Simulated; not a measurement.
Consider the substitution at a C–C bond: `C=CC(C)=S` + `CCCN` → `CCCNC` + `C=CC=S`.

Computed with an electronic-structure code on PBE0-D4/def2-TZVP structures; ΔE is electronic, products minus reactants. CCSD(T)/CBS is the MP2 limit (def2-TZVPP, def2-QZVPP) plus CCSD(T) − MP2 in def2-TZVPP, frozen cores. DFT in def2-TZVPP. B3LYP here is the variant with VWN-RPA as its local correlation; programs differ in this. Each species was taken in one conformer, which may not be the lowest.

`C=CC(C)=S`:

Cartesian coordinates in Å:
```
C -0.008 -1.460 1.425
C 0.069 -0.287 0.800
C -0.101 -0.092 -0.643
C 0.036 1.329 -1.089
S -0.412 -1.294 -1.695
H -0.211 -2.367 0.865
H 0.128 -1.534 2.497
H 0.272 0.612 1.377
H -0.692 1.956 -0.561
H 1.027 1.709 -0.815
H -0.108 1.428 -2.162
```

`CCCN`:

Cartesian coordinates in Å:
```
C -0.798 1.438 0.542
C -0.565 0.124 -0.183
C 0.815 -0.461 0.085
N 1.117 -1.720 -0.573
H -0.065 2.191 0.238
H -1.792 1.842 0.338
H -0.707 1.312 1.625
H -0.687 0.267 -1.263
H -1.326 -0.607 0.117
H 1.579 0.267 -0.211
H 0.943 -0.604 1.164
H 1.038 -1.620 -1.578
H 0.447 -2.430 -0.300
```

`CCCNC`:

```xyz
16

C    -0.485    1.360   -1.361
C     0.642    0.953   -0.429
C     0.149    0.414    0.906
N    -0.682   -0.767    0.762
C     0.055   -1.970    0.448
H    -1.152    0.518   -1.552
H    -0.100    1.721   -2.318
H    -1.087    2.161   -0.920
H     1.295    1.808   -0.227
H     1.276    0.204   -0.915
H     1.021    0.226    1.559
H    -0.455    1.186    1.395
H    -1.219   -0.907    1.607
H     0.900   -2.164    1.131
H     0.459   -1.914   -0.566
H    -0.616   -2.830    0.480
```

`C=CC=S`:

```xyz
8

C    -1.043    0.651   -0.307
C     0.049    0.311    0.384
C     0.883   -0.798   -0.008
S     2.219   -1.279    0.767
H    -1.339    0.098   -1.193
H    -1.669    1.484   -0.012
H     0.349    0.861    1.271
H     0.552   -1.329   -0.904
```

Problem. Is it downhill or uphill in electronic energy at CCSD(T)/CBS, and by how much? (Best estimate.)

Solution. The program gave: Uphill: ΔE = +9.8 kcal/mol.

Problem. What do these levels give: r2SCAN-D4, B3LYP-D4, ωB97M-V, B2PLYP, PBE, B3LYP, HF/def2-TZVPP, MP2/def2-TZVPP, SCS-MP2/def2-TZVPP, HF/def2-QZVPP, HF/CBS(def2), MP2/CBS(def2)? (Estimate.)

Solution. The calculation gave: r2SCAN-D4 9.7, B3LYP-D4 8.6, ωB97M-V 9.9, B2PLYP 9.0, PBE 9.2, B3LYP 8.4, HF/def2-TZVPP 8.4, MP2/def2-TZVPP 10.0, SCS-MP2/def2-TZVPP 9.0, HF/def2-QZVPP 8.4, HF/CBS(def2) 8.3, MP2/CBS(def2) 10.7 kcal/mol.

Largest T1 diagnostic among the species: 0.017.

Wall-clock times of runs on species here (8 to 16 atoms): PBE0-D4/def2-TZVPP single point (4 runs), 1.9 to 3.2 s each; B3LYP-D4/def2-TZVPP single point (4 runs), 2.9 to 6 s each; B97M-V/def2-TZVPP single point (3 runs), 6 to 10 s each; PBE0-D4/def2-TZVP relaxation (4 runs), 13 to 23 s each; MP2/def2-QZVPP single point (4 runs), 17 to 39 s each; CCSD(T)/def2-TZVPP single point (4 runs), 51 s to 5.9 min each. They ran on 2 to 4 threads of various Arm Neoverse and Intel Xeon processors. The hosts were shared with other jobs. The program was a development build.
